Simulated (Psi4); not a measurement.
# C2H2S (ethenethione) at M06-2X/def2-TZVP

What is the energy change on altering one bond length of C2H2S (ethenethione) at M06-2X/def2-TZVP? 

The results are computed with Psi4 1.11.

3 further runs of the same task are left out: 3 set aside as unsound or not needed.

## 1. The molecule

C2H2S has 5 atoms, charge 0, and is taken as a singlet. As SMILES, `C=C=S`. The coordinates come from a PBE0-D4/def2-TZVP relaxation.

Bond lengths: C1–C2 1.303 Å, C2–S3 1.551 Å, C1–H4 1.084 Å, C1–H5 1.084 Å. Angles: C1–C2–S3 180.0°, C2–C1–H4 120.5°, C2–C1–H5 120.5°, H4–C1–H5 118.9°.

## 2. Energy and gradient at M06-2X/def2-TZVP

input.dat reads:

```
memory 1.6 GB

molecule {
  0 1
  C      0.548210    -0.249340     0.104130
  C     -0.620590     0.282310    -0.117960
  S     -2.011740     0.915010    -0.382210
  H      1.399960     0.016540    -0.510810
  H      0.684170    -0.964520     0.906870
  symmetry c1
}

set {
  basis def2-TZVP
  puream true
  e_convergence 1e-09
  d_convergence 1e-08
  scf_type pk
  dft_radial_points 99
  dft_spherical_points 590
}

e, wfn = gradient("m06-2x", return_wfn=True)
oeprop(wfn, "QUADRUPOLE", "MULLIKEN_CHARGES", "LOWDIN_CHARGES", title="M06-2X")
print_variables()
```

Started as:

```
$ psi4 -i input.dat -o output.dat -n 1
```

output.dat:

```text
[...]
  Running in c1 symmetry.
[...]
  Nuclear repulsion =   79.173432669101587
[...]
  Multiplicity = 1
[...]
  Nalpha       = 15
  Nbeta        = 15
[...]
    Number of basis functions: 111
[...]
   @RKS iter   1:  -475.29336599841514   -2.33361e-01   6.47900e-03 ADIIS/DIIS
[...]
   @RKS iter  12:  -475.54156005984152   -3.01270e-12   2.25885e-09 DIIS
[...]
    Orbital Energies [Eh]
    ---------------------
    Doubly Occupied:
       1A    -89.919969     2A    -10.626852     3A    -10.550245
       4A     -8.279708     5A     -6.198388     6A     -6.197759
       7A     -6.194239     8A     -0.928843     9A     -0.824983
      10A     -0.596715    11A     -0.533774    12A     -0.496245
      13A     -0.430203    14A     -0.376099    15A     -0.282264
[...]
  @RKS Final Energy:  -475.54156005984152
   => Energetics <=
    Nuclear Repulsion Energy =             79.1734326691015866
    One-Electron Energy =                -810.1426727312201592
    Two-Electron Energy =                 273.1475362586165829
    DFT Exchange-Correlation Energy =     -17.7198562563394830
    Empirical Dispersion Energy =           0.0000000000000000
    VV10 Nonlocal Energy =                  0.0000000000000000
    Total Energy =                       -475.5415600598415153
[...]
  -Total Gradient:
     Atom            X                  Y                   Z
    ------   -----------------  -----------------  -----------------
       1       -0.001237296535     0.000568494449    -0.000245979503
       2        0.000322157133    -0.000145018700     0.000060655604
       3       -0.000969388958     0.000439122584    -0.000182085159
       4        0.001254115553     0.000037214965    -0.000482829549
       5        0.000585298496    -0.000879338966     0.000841668316
[...]
 Multipole Moments:
 ------------------------------------------------------------------------------------
     Multipole            Electronic (a.u.)      Nuclear  (a.u.)        Total (a.u.)
 ------------------------------------------------------------------------------------
 L = 1.  Multiply by 2.5417464519 to convert [e a0] to [Debye]
 Dipole X            :         -3.6035982            3.9692662            0.3656680
 Dipole Y            :          1.6391020           -1.8054212           -0.1663192
 Dipole Z            :         -0.6847350            0.7542382            0.0695032
 Magnitude           :                                                    0.4076835
 L = 2.  Multiply by 1.3450342976 to convert [e a0^2] to [Debye ang]
 Quadrupole XX       :       -160.4140642          144.1173680          -16.2966962
 Quadrupole XY       :         62.7938655          -63.8794734           -1.0856078
[...]
  Mulliken Charges: (a.u.)
   Center  Symbol    Alpha    Beta     Spin     Total
       1     C     3.18040  3.18040  0.00000 -0.36080
       2     C     2.94596  2.94596  0.00000  0.10807
       3     S     8.04289  8.04289  0.00000 -0.08578
       4     H     0.41537  0.41537  0.00000  0.16926
       5     H     0.41537  0.41537  0.00000  0.16926
   Total alpha = 15.00000, Total beta = 15.00000, Total charge =  0.00000
  Lowdin Charges: (a.u.)
   Center  Symbol    Alpha    Beta     Spin     Total
       1     C     3.13789  3.13789  0.00000 -0.27578
[...]
```

Run time: 45 s. Hardware: 1 thread of Intel Xeon Platinum 8375C at 2.90GHz (Ice Lake), shared host; peak memory 0.64 GiB.

## 3. The distorted shape

c2h2s.xyz reads:

```xyz
5
C2H2S
C      0.480232     0.108238    -0.297227
C     -0.688568     0.639888    -0.519317
S     -2.079718     1.272588    -0.783567
H      1.331982     0.374118    -0.912167
H      0.684170    -0.964520     0.906870
```

calc.py reads:

```python
import psi4

psi4.set_memory(1600000000)
psi4.set_num_threads(1)
psi4.set_output_file('run.log', False)

with open('c2h2s.xyz') as f:
    atoms = ''.join(f.readlines()[2:])
molecule = psi4.geometry('0 1\n' + atoms + 'symmetry c1\nno_reorient\nno_com')

psi4.set_options({
    'basis': 'def2-TZVP',
    'puream': True,
    'e_convergence': 1e-09,
    'd_convergence': 1e-08,
    'scf_type': 'pk',
    'dft_radial_points': 99,
    'dft_spherical_points': 590,
})

e, wfn = psi4.gradient("m06-2x", molecule=molecule, return_wfn=True)
psi4.oeprop(wfn, "DIPOLE", "WIBERG_LOWDIN_INDICES", "QUADRUPOLE", title="M06-2X")
print('gradient / Eh bohr^-1')
print(e.np.round(6))
print(f'energy = {wfn.energy():.10f} Eh')
```

Started as:

```
$ python calc.py
```

run.log:

```text
[...]
  Running in c1 symmetry.
[...]
  Nuclear repulsion =   77.606867000303282
[...]
  Multiplicity = 1
[...]
  Nalpha       = 15
  Nbeta        = 15
[...]
    Number of basis functions: 111
[...]
   @RKS iter   1:  -475.21941847430634   -3.20149e-01   6.16980e-03 ADIIS/DIIS
[...]
   @RKS iter  13:  -475.46050636017685   -2.04636e-12   1.78769e-09 DIIS
[...]
    Orbital Energies [Eh]
    ---------------------
    Doubly Occupied:
       1A    -89.921031     2A    -10.625039     3A    -10.585363
       4A     -8.280697     5A     -6.199388     6A     -6.198783
       7A     -6.195147     8A     -0.926071     9A     -0.814086
      10A     -0.581970    11A     -0.502167    12A     -0.458955
      13A     -0.429781    14A     -0.362726    15A     -0.281976
[...]
  @RKS Final Energy:  -475.46050636017685
   => Energetics <=
    Nuclear Repulsion Energy =             77.6068670003032821
    One-Electron Energy =                -807.0430077853694684
    Two-Electron Energy =                 271.6358866981794904
    DFT Exchange-Correlation Energy =     -17.6602522732901726
    Empirical Dispersion Energy =           0.0000000000000000
    VV10 Nonlocal Energy =                  0.0000000000000000
    Total Energy =                       -475.4605063601768506
[...]
  -Total Gradient:
     Atom            X                  Y                   Z
    ------   -----------------  -----------------  -----------------
       1       -0.004115559716     0.048930866396    -0.056744400586
       2       -0.009291975192     0.011358158056    -0.010244834115
       3        0.002129301113    -0.001276109071     0.000770395831
       4       -0.002547598947     0.006437555273    -0.006759875599
       5        0.013764554155    -0.065445142362     0.072993827859
[...]
 Multipole Moments:
 ------------------------------------------------------------------------------------
     Multipole            Electronic (a.u.)      Nuclear  (a.u.)        Total (a.u.)
 ------------------------------------------------------------------------------------
 L = 1.  Multiply by 2.5417464519 to convert [e a0] to [Debye]
 Dipole X            :         61.8046951          -61.4337718            0.3709233
 Dipole Y            :        -46.0404603           45.8443060           -0.1961543
 Dipole Z            :         33.0630506          -32.9599096            0.1031411
 Magnitude           :                                                    0.4320864
 L = 2.  Multiply by 1.3450342976 to convert [e a0^2] to [Debye ang]
 Quadrupole XX       :       -288.3626631          270.2381454          -18.1245177
 Quadrupole XY       :        159.9055679         -160.1241408           -0.2185729
[...]
```

The script printed:

```text
gradient / Eh bohr^-1
[[-0.004116  0.048931 -0.056744]
 [-0.009292  0.011358 -0.010245]
 [ 0.002129 -0.001276  0.00077 ]
 [-0.002548  0.006438 -0.00676 ]
 [ 0.013765 -0.065445  0.072994]]
energy = -475.4605063602 Eh
```

Wall time 47 s (1 thread of Intel Xeon Platinum 8375C at 2.90GHz (Ice Lake), shared host); peak memory 0.64 GiB.

## 4. Summary of results

At M06-2X/def2-TZVP:

| quantity | value |
| --- | --- |
| first shape: total energy | -475.54156 Eh |
| first shape: dipole moment | 1.04 D |
| first shape: HOMO energy | -7.68 eV |
| first shape: LUMO energy | -1.22 eV |
| first shape: HOMO–LUMO gap | 6.46 eV |
| first shape: largest force on an atom | 0.071 eV/Å |
| distorted shape: total energy | -475.46051 Eh |
| distorted shape: dipole moment | 1.10 D |
| distorted shape: HOMO energy | -7.67 eV |
| distorted shape: LUMO energy | -1.96 eV |
| distorted shape: HOMO–LUMO gap | 5.71 eV |
| distorted shape: largest force on an atom | 5.091 eV/Å |
| energy change with the C1–H5 bond stretched from 1.084 to 1.625 Å | 2.206 eV |

With the C1–H5 bond stretched from 1.084 to 1.625 Å the energy rises by 2.21 eV (51 kcal/mol). The first shape isn't relaxed at this level, so the change isn't measured from a minimum.
